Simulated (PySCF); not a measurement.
Gas-phase reaction: CH3SiH2 + 3 SiF4 + C3H7 (n-propyl) ⇌ 4 CH3SiF3

Computed with PySCF and rigid-rotor harmonic-oscillator thermochemistry at 1 bar. † marks an energy on the PBE0/def2-TZVP geometry and frequencies; other levels use their own. 6-31G* has spherical d functions here. Open shells (unrestricted): CH3SiH2 (multiplicity 2), C3H7 (n-propyl) (multiplicity 2); the rest are closed-shell singlets. CH3SiH2: computed as isolated molecules; such fragments, hydroxides, amides, oligomers or adducts are transient or little studied in the gas.

PBE/def2-TZVP† gives ΔH°(298 K) = -516 kJ.

Question: What do HF/6-31G*, ωB97M-V/def2-TZVP†, HF/def2-TZVP† give?

Answer: HF/6-31G*: -417 kJ; ωB97M-V/def2-TZVP†: -547 kJ; HF/def2-TZVP†: -402 kJ. For scale, ΔH°(298 K) is -516 kJ at this level, -547 kJ at ωB97M-V/def2-TZVP†, and runs from -576 to -402 kJ over the 19 levels computed.
